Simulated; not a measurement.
The input, for the program:

```yaml
crystal:
  periodic: [false, false, false]
  atoms:
    - {symbol: F, position_ang: [-0.011583, -0.283350, 1.365084]}
    - {symbol: Si, position_ang: [-0.012416, 0.362960, -0.087712]}
    - {symbol: O, position_ang: [0.035548, -0.300681, -1.466991]}
basis:
  gaussian: {orbitals: cc-pVDZ}
magnetization: {spin_polarized: false, initial_magnetization: 1}
correlation: {method: fic_mrcisd_q, electrons: outside_noble_gas, active_space: {window: {electrons: 23, orbitals: 14}}}
```

```sh
$ dft run in.yaml --threads 1 --pin off --events-out ev --progress --plain --max-ram 2393MiB
```

Task: What does the program do with this input?

Result: Out of memory. The settings were drawn as a stress test.
```
443 factors; integrals over basis functions are off by at most 5.2e-4 eV
mean field evaluation 1: about -12600.5036 eV, gradient 4.5e1 eV
mean field evaluation 2: about -12600.5481 eV, gradient 4.5e1 eV
mean field evaluation 4: about -12604.9880 eV, gradient 7.0e0 eV
mean field evaluation 8: about -12605.1568 eV, gradient 1.1e0 eV
mean field evaluation 16: about -12605.1894 eV, gradient 1.4e-6 eV
mean field evaluation 32: about -12605.1894 eV, gradient 3.5e-6 eV
mean field evaluation 64: about -12604.7527 eV, gradient 1.7e0 eV
mean field -12605.18943651 eV, -463.2321676875 hartree, gradient 1.4e-6 eV, S^2 0.750000; 6 other end points of the search recorded, 0 dependent functions left out
reference -12605.18943651 eV, -463.2321676875 hartree; 16, 15 occupied and 30, 31 virtual orbitals, 443 factors
Error: with the contracted functions of a state the run needs 3.07 GiB of memory, and 2.33 GiB are given
refused for memory
```

The run behind this (3 atoms in its input) lasted 0.96 s of wall time on one thread of Arm Neoverse V1. The host was shared with other jobs. The program was a development build.
